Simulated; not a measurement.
HN, SMILES `[NH]` (excited singlet) (charge 0, multiplicity 1). This singlet is an excited state, 1.87 eV above the relaxed triplet at the level frozen-core CCSD(T)/cc-pV5Z.

Z-matrix (Å, degrees):
```
N
H 1 1.0397
```
Charge 0, multiplicity 1.

The restricted HF start is unstable towards unrestricted orbitals.

Give the natural occupations of the active orbitals, the CASSCF energy and the corrected energy for frozen-core fic-MRCISD+Q@CASSCF(2e,2o)/cc-pVTZ // B3LYP-D3(BJ)/def2-TZVP.


* **natural occupations**: 1.00, 1.00
* **CASSCF energy**: -54.9081 Ha
* **corrected energy**: -55.0798 Ha
* **weight of the reference**: 0.952
